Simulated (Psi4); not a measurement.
# B2PLYP/def2-SVPD (density fitting for correlation) run of C2H2S (SMILES C#CS)

Aim: the vertical ionisation energy of C2H2S at B2PLYP/def2-SVPD (density fitting for correlation), from 2 runs. 

The calculation is run with Psi4 1.11.

7 further runs of the same task are left out: 5 that didn't finish, 2 set aside as unsound or not needed.

## (1) The molecule

C2H2S has 5 atoms, charge 0, and is taken as a singlet. As SMILES, `C#CS`. The coordinates come from a PBE0-D4/def2-TZVP relaxation.

Bond lengths: C1–C2 1.204 Å, C2–S3 1.679 Å, C1–H4 1.064 Å, S3–H5 1.346 Å. Angles: C1–C2–S3 175.2°, C2–C1–H4 179.3°, C2–S3–H5 96.7°.

## (2) A single-point energy at B2PLYP/def2-SVPD (density fitting for correlation)

run.py

```python
import numpy as np
from ase.calculators.psi4 import Psi4
from ase import Atoms

a = Atoms(['C', 'C', 'S', 'H', 'H'], positions=[
    [-1.196800, -0.342000, 0.001900],
    [0.000700, -0.223700, 0.026100],
    [1.678900, -0.197600, 0.083400],
    [-2.256800, -0.433400, -0.021800],
    [1.823900, 1.123100, -0.131000],
])
calc = Psi4(atoms=a, method='b2plyp', basis='def2-SVPD', memory='1600MB', num_threads=1, charge=0, multiplicity=1, label='calc', reference='rks')
calc.psi4.set_options({'puream': True, 'e_convergence': 1e-09, 'd_convergence': 1e-08, 'scf_type': 'pk', 'dft_radial_points': 99, 'dft_spherical_points': 590, 'num_frozen_docc': 7})
a.calc = calc

print(f'energy: {a.get_potential_energy():.6f} eV')
```

Command:

```sh
python run.py
```

calc.dat:

```text
[...]
  Running in c1 symmetry.
[...]
  Nuclear repulsion =   78.999381575899974
[...]
  Multiplicity = 1
[...]
  Nalpha       = 15
  Nbeta        = 15
[...]
    Number of basis functions: 83
[...]
   @RKS iter   1:  -474.87528020024865   -3.38159e-01   5.24999e-03 ADIIS/DIIS
[...]
   @RKS iter  12:  -474.99298496571936   -3.92220e-12   2.00803e-09 DIIS
[...]
    Orbital Energies [Eh]
    ---------------------
    Doubly Occupied:
       1A    -90.183882     2A    -10.658190     3A    -10.638832
       4A     -8.408099     5A     -6.260759     6A     -6.257703
       7A     -6.253140     8A     -0.928765     9A     -0.831817
      10A     -0.623298    11A     -0.559857    12A     -0.465593
      13A     -0.408581    14A     -0.342936    15A     -0.291489
[...]
  @RKS Final Energy:  -474.99298496571936
   => Energetics <=
    Nuclear Repulsion Energy =             78.9993815758999745
    One-Electron Energy =                -809.0619101098018291
    Two-Electron Energy =                 272.8147370068637088
    DFT Exchange-Correlation Energy =     -17.7451934386812340
    Empirical Dispersion Energy =           0.0000000000000000
    VV10 Nonlocal Energy =                  0.0000000000000000
    Total Energy =                       -474.9929849657193586
[...]
 Multipole Moments:
 ------------------------------------------------------------------------------------
     Multipole            Electronic (a.u.)      Nuclear  (a.u.)        Total (a.u.)
 ------------------------------------------------------------------------------------
 L = 1.  Multiply by 2.5417464519 to convert [e a0] to [Debye]
 Dipole X            :          1.5510260           -1.6366175           -0.0855915
 Dipole Y            :         -0.7295551            1.0482953            0.3187402
 Dipole Z            :          0.1782847           -0.2344416           -0.0561569
 Magnitude           :                                                    0.3347757
[...]
```

The script printed:

```text
energy: -12928.932743 eV
```

It took 13 s on 1 thread of AMD EPYC 7R43 (Zen 3), shared host; peak memory 0.92 GiB.

## (3) The doublet cation at the same level

run.py

```python
import numpy as np
from ase.calculators.psi4 import Psi4
from ase import Atoms

atoms = Atoms(['C', 'C', 'S', 'H', 'H'], positions=[
    [-1.196800, -0.342000, 0.001900],
    [0.000700, -0.223700, 0.026100],
    [1.678900, -0.197600, 0.083400],
    [-2.256800, -0.433400, -0.021800],
    [1.823900, 1.123100, -0.131000],
])
calc = Psi4(atoms=atoms, method='b2plyp', basis='def2-SVPD', memory='1600MB', num_threads=1, charge=1, multiplicity=2, label='calc', reference='uks')
calc.psi4.set_options({'puream': True, 'e_convergence': 1e-09, 'd_convergence': 1e-08, 'scf_type': 'pk', 'dft_radial_points': 99, 'dft_spherical_points': 590, 'num_frozen_docc': 7, 'maxiter': 100})
atoms.calc = calc

print(f'energy: {atoms.get_potential_energy():.6f} eV')
```

Command:

```sh
python run.py
```

calc.dat:

```text
[...]
  Running in c1 symmetry.
[...]
  Nuclear repulsion =   78.999381575899974
[...]
  Multiplicity = 2
[...]
  Nalpha       = 15
  Nbeta        = 14
[...]
    Number of basis functions: 83
[...]
   @UKS iter   1:  -474.54742149450715   -1.03007e-02   4.85892e-03 ADIIS/DIIS
[...]
   @UKS iter  17:  -474.66075613482155   -2.55795e-12   3.91210e-09 DIIS
[...]
   @S^2 Observed:                7.842724198E-01
[...]
    Orbital Energies [Eh]
    ---------------------
    Alpha Occupied:
       1A    -90.495007     2A    -10.936567     3A    -10.930678
       4A     -8.714765     5A     -6.569256     6A     -6.564699
       7A     -6.561076     8A     -1.213405     9A     -1.126384
      10A     -0.881550    11A     -0.827536    12A     -0.735464
      13A     -0.697949    14A     -0.611075    15A     -0.594535
    Alpha Virtual:
      16A     -0.198526    17A     -0.168581    18A     -0.152361
      19A     -0.144787    20A     -0.092990    21A     -0.075457
      22A     -0.071115    23A     -0.070532    24A     -0.048466
      25A     -0.035820    26A     -0.007365    27A      0.017528
[...]
  @UKS Final Energy:  -474.66075613482155
   => Energetics <=
    Nuclear Repulsion Energy =             78.9993815758999745
    One-Electron Energy =                -800.6091628238583553
    Two-Electron Energy =                 264.5426508991363903
    DFT Exchange-Correlation Energy =     -17.5936257859995742
    Empirical Dispersion Energy =           0.0000000000000000
    VV10 Nonlocal Energy =                  0.0000000000000000
    Total Energy =                       -474.6607561348215540
[...]
 Multipole Moments:
 ------------------------------------------------------------------------------------
     Multipole            Electronic (a.u.)      Nuclear  (a.u.)        Total (a.u.)
 ------------------------------------------------------------------------------------
 L = 1.  Multiply by 2.5417464519 to convert [e a0] to [Debye]
 Dipole X            :          1.2143177           -1.6366175           -0.4222998
 Dipole Y            :         -0.6403331            1.0482953            0.4079621
 Dipole Z            :          0.1510946           -0.2344416           -0.0833470
 Magnitude           :                                                    0.5930573
[...]
```

Standard output:

```text
energy: -12919.588003 eV
```

It took 29 s on 1 thread of AMD EPYC 7R43 (Zen 3), shared host; peak memory 0.93 GiB.

## (4) What came out

Level: B2PLYP/def2-SVPD (density fitting for correlation), 7 core orbitals frozen.

| quantity | value |
| --- | --- |
| singlet C2H2S: total energy | -475.12952 Eh |
| singlet C2H2S: HOMO energy (SCF part's orbitals) | -7.93 eV |
| singlet C2H2S: LUMO energy (SCF part's orbitals) | 0.74 eV |
| singlet C2H2S: HOMO–LUMO gap (SCF part's orbitals) | 8.67 eV |
| doublet cation: total energy | -474.78611 Eh |
| doublet cation: HOMO energy (SCF part's orbitals) (highest over α and β) | -16.18 eV |
| doublet cation: LUMO energy (SCF part's orbitals) (lowest over α and β) | -10.18 eV |
| doublet cation: ⟨S²⟩ | 0.784 |
| vertical ionisation energy (to the doublet cation) | 9.345 eV |

**Reading.** Removing an electron at fixed nuclei costs 9.34 eV (215 kcal/mol). The negative HOMO energy of the first species, 7.93 eV, lies 1.41 eV below that difference.
